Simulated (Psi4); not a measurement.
# UB3LYP/def2-TZVP run of BSiH2Cl (SMILES B[Si]Cl)

What is the energy change on altering one bond length of BSiH2Cl at UB3LYP/def2-TZVP? 

The results are computed with Psi4 1.11.

6 further runs of the same task are left out: 3 that didn't finish, 3 set aside as unsound or not needed.

### 1 The molecule

BSiH2Cl has 5 atoms, charge 0, and is taken as a triplet. SMILES: `B[Si]Cl`. The coordinates come from a GFN2-xTB relaxation.

Bond lengths: B1–Si2 1.886 Å, Si2–Cl3 2.073 Å, B1–H4 1.174 Å, B1–H5 1.171 Å. Angles: B1–Si2–Cl3 123.8°, Si2–B1–H4 119.9°, Si2–B1–H5 120.3°, H4–B1–H5 119.8°.

### 2 Energy and gradient at UB3LYP/def2-TZVP

Contents of run.py:

```python
import psi4

psi4.set_memory('1600 MB')
psi4.set_num_threads(1)
psi4.set_output_file('bclh2si.out', False)

geom = psi4.geometry("""
0 3
B     -1.27386438     0.69534362    -0.57166105
Si     0.63226457    -2.04455139     0.67567158
Cl     4.36789407    -1.75795552     1.81693387
H     -0.34861668     2.70459493    -0.73213659
H     -3.37767758     0.40256836    -1.18880781
units bohr
symmetry c1
""")

options = {'basis': 'def2-TZVP', 'reference': 'uks', 'puream': True, 'e_convergence': 1e-09, 'd_convergence': 1e-08, 'scf_type': 'pk', 'dft_radial_points': 99, 'dft_spherical_points': 590, 'maxiter': 200}
psi4.set_options(options)

e_tot, wfn = psi4.gradient("b3lyp", return_wfn=True)
psi4.oeprop(wfn, "QUADRUPOLE", "MAYER_INDICES", "DIPOLE")
print('gradient / Eh bohr^-1')
print(e_tot.np.round(6))
print(f'energy = {wfn.energy():.10f} Eh')
for k, v in sorted(psi4.core.scalar_variables().items()):
    print(f'{k:45s} {v:18.10f}')
```

On the command line:

```console
$ python run.py
```

bclh2si.out:

```text
[...]
  Running in c1 symmetry.
[...]
  Nuclear repulsion =  108.028327377457614
[...]
  Multiplicity = 3
[...]
  Nalpha       = 20
  Nbeta        = 18
[...]
    Number of basis functions: 117
[...]
   @UKS iter   1:  -775.49811924172730   -2.30076e-01   5.42386e-03 ADIIS/DIIS
[...]
   @UKS iter  14:  -775.75667604883165   -5.57066e-12   3.54726e-09 DIIS
[...]
   @S^2 Observed:                2.003296428E+00
[...]
    Orbital Energies [Eh]
    ---------------------
    Alpha Occupied:
       1A   -101.540135     2A    -66.168783     3A     -9.473046
       4A     -7.231975     5A     -7.227841     6A     -7.227408
       7A     -6.755071     8A     -5.327346     9A     -3.687777
      10A     -3.686705    11A     -3.682483    12A     -0.848083
      13A     -0.573236    14A     -0.477524    15A     -0.384499
      16A     -0.375374    17A     -0.367312    18A     -0.353360
      19A     -0.249054    20A     -0.230886
    Alpha Virtual:
      21A     -0.058364    22A     -0.015861    23A      0.047476
      24A      0.057143    25A      0.100930    26A      0.110670
[...]
  @UKS Final Energy:  -775.75667604883165
   => Energetics <=
    Nuclear Repulsion Energy =            108.0283273774576145
    One-Electron Energy =               -1285.4916934414491152
    Two-Electron Energy =                 445.2132295523539938
    DFT Exchange-Correlation Energy =     -43.5065395371941364
    Empirical Dispersion Energy =           0.0000000000000000
    VV10 Nonlocal Energy =                  0.0000000000000000
    Total Energy =                       -775.7566760488316504
[...]
  -Total Gradient:
     Atom            X                  Y                   Z
    ------   -----------------  -----------------  -----------------
       1        0.005634923937    -0.012333868272     0.004672323875
       2       -0.009010060608     0.015510525128    -0.006458359865
       3        0.001900614083    -0.001439638664     0.000925950015
       4       -0.006455866988    -0.006713651906    -0.000550652376
       5        0.007926027347     0.004980349005     0.001408482041
[...]
 Multipole Moments:
 ------------------------------------------------------------------------------------
     Multipole            Electronic (a.u.)      Nuclear  (a.u.)        Total (a.u.)
 ------------------------------------------------------------------------------------
 L = 1.  Multiply by 2.5417464519 to convert [e a0] to [Debye]
 Dipole X            :          3.2308212           -3.3437392           -0.1129181
 Dipole Y            :         -2.3046548            2.0393104           -0.2653444
 Dipole Z            :          1.5760624           -1.5511353            0.0249272
 Magnitude           :                                                    0.2894469
 L = 2.  Multiply by 1.3450342976 to convert [e a0^2] to [Debye ang]
 Quadrupole XX       :       -235.1635746          209.5928443          -25.5707303
 Quadrupole XY       :         56.7564991          -55.7793968            0.9771023
[...]
```

Standard output:

```text
gradient / Eh bohr^-1
[[ 0.005635 -0.012334  0.004672]
 [-0.00901   0.015511 -0.006458]
 [ 0.001901 -0.00144   0.000926]
 [-0.006456 -0.006714 -0.000551]
 [ 0.007926  0.00498   0.001408]]
energy = -775.7566760488 Eh
CURRENT ENERGY                                   -775.7566760488
CURRENT REFERENCE ENERGY                         -775.7566760488
DD SOLVATION ENERGY                                 0.0000000000
DFT FUNCTIONAL TOTAL ENERGY                      -775.7566760488
DFT TOTAL ENERGY                                 -775.7566760488
DFT VV10 ENERGY                                     0.0000000000
DFT XC ENERGY                                     -43.5065395372
GRID ELECTRONS ALPHA                               19.9999998611
GRID ELECTRONS BETA                                17.9999998591
GRID ELECTRONS TOTAL                               37.9999997202
NUCLEAR REPULSION ENERGY                          108.0283273775
ONE-ELECTRON ENERGY                             -1285.4916934414
PCM POLARIZATION ENERGY                             0.0000000000
PE ENERGY                                           0.0000000000
SCF ITERATION ENERGY                             -775.7566760488
SCF ITERATIONS                                     14.0000000000
SCF TOTAL ENERGY                                 -775.7566760488
TWO-ELECTRON ENERGY                               445.2132295524
XC GRID RADIAL POINTS                              99.0000000000
XC GRID SPHERICAL POINTS                          590.0000000000
XC GRID TOTAL POINTS                           277849.0000000000
```

It took 83 s on 1 thread of AMD EPYC, shared host; peak memory 0.69 GiB.

### 3 The distorted shape: a single-point energy at UB3LYP/def2-TZVP

Contents of calc.dat:

```
memory 1.6 GB

molecule geom {
  0 3
  B
  Si 1 1.885549
  Cl 2 2.3834 1 123.77797
  H 1 1.173644 2 119.91921 3 -0.09564
  H 1 1.170501 4 119.76956 2 -179.96515
  symmetry c1
  no_reorient
  no_com
}

set {
  reference            uks
  puream               true
  e_convergence        1e-09
  d_convergence        1e-08
  scf_type             pk
  dft_radial_points    99
  dft_spherical_points 590
  maxiter              200
}

E, wfn = energy("b3lyp/def2-TZVP", return_wfn=True)
oeprop(wfn, "MAYER_INDICES", "WIBERG_LOWDIN_INDICES", "LOWDIN_CHARGES", title="B3LYP")
```

On the command line:

```console
$ psi4 calc.dat calc.out -n 1
```

calc.out:

```text
[...]
  Running in c1 symmetry.
[...]
  Nuclear repulsion =   98.885274666771920
[...]
  Multiplicity = 3
[...]
  Nalpha       = 20
  Nbeta        = 18
[...]
    Number of basis functions: 117
[...]
   @UKS iter   1:  -775.48546986524605   -4.04748e-01   5.40859e-03 DIIS/ADIIS
[...]
   @UKS iter  14:  -775.73811827017801   -9.20863e-12   5.82239e-09 DIIS
[...]
   @S^2 Observed:                2.003782291E+00
[...]
    Orbital Energies [Eh]
    ---------------------
    Alpha Occupied:
       1A   -101.516804     2A    -66.193500     3A     -9.446858
       4A     -7.207109     5A     -7.201261     6A     -7.201032
       7A     -6.772458     8A     -5.349052     9A     -3.709350
      10A     -3.708596    11A     -3.704400    12A     -0.799925
      13A     -0.587251    14A     -0.468822    15A     -0.390453
      16A     -0.364975    17A     -0.329015    18A     -0.325792
      19A     -0.268408    20A     -0.248230
    Alpha Virtual:
      21A     -0.072290    22A     -0.067537    23A      0.040456
      24A      0.053438    25A      0.091532    26A      0.102727
[...]
  @UKS Final Energy:  -775.73811827017801
   => Energetics <=
    Nuclear Repulsion Energy =             98.8852746667719202
    One-Electron Energy =               -1267.3940999688361444
    Two-Electron Energy =                 436.2257218131559284
    DFT Exchange-Correlation Energy =     -43.4550147812697247
    Empirical Dispersion Energy =           0.0000000000000000
    VV10 Nonlocal Energy =                  0.0000000000000000
    Total Energy =                       -775.7381182701780062
[...]
 Multipole Moments:
 ------------------------------------------------------------------------------------
     Multipole            Electronic (a.u.)      Nuclear  (a.u.)        Total (a.u.)
 ------------------------------------------------------------------------------------
 L = 1.  Multiply by 2.5417464519 to convert [e a0] to [Debye]
 Dipole X            :          0.0007812           -0.0005686            0.0002127
 Dipole Y            :         -1.0509010            1.8324401            0.7815391
 Dipole Z            :          3.7238381           -4.0602653           -0.3364272
 Magnitude           :                                                    0.8508741
[...]
```

Run time: 61 s. Hardware: 1 thread of AMD EPYC, shared host; peak memory 0.69 GiB.

### 4 Summary of results

At UB3LYP/def2-TZVP:

| quantity | value |
| --- | --- |
| first shape: total energy | -775.75668 Eh |
| first shape: dipole moment | 0.74 D |
| first shape: HOMO energy (highest over α and β) | -6.28 eV |
| first shape: LUMO energy (lowest over α and β) | -3.74 eV |
| first shape: ⟨S²⟩ | 2.003 |
| first shape: largest force on an atom | 0.980 eV/Å |
| distorted shape: total energy | -775.73812 Eh |
| distorted shape: dipole moment | 2.16 D |
| distorted shape: HOMO energy (highest over α and β) | -6.75 eV |
| distorted shape: LUMO energy (lowest over α and β) | -4.37 eV |
| distorted shape: ⟨S²⟩ | 2.004 |
| energy change with the Si2–Cl3 bond stretched from 2.073 to 2.383 Å | 0.505 eV |

What this shows: With the Si2–Cl3 bond stretched from 2.073 to 2.383 Å the energy rises by 0.50 eV (11.6 kcal/mol). The first shape isn't relaxed at this level, so the change isn't measured from a minimum. The largest force (first shape) is 0.98 eV/Å: the shape isn't a stationary point for this species at this level.
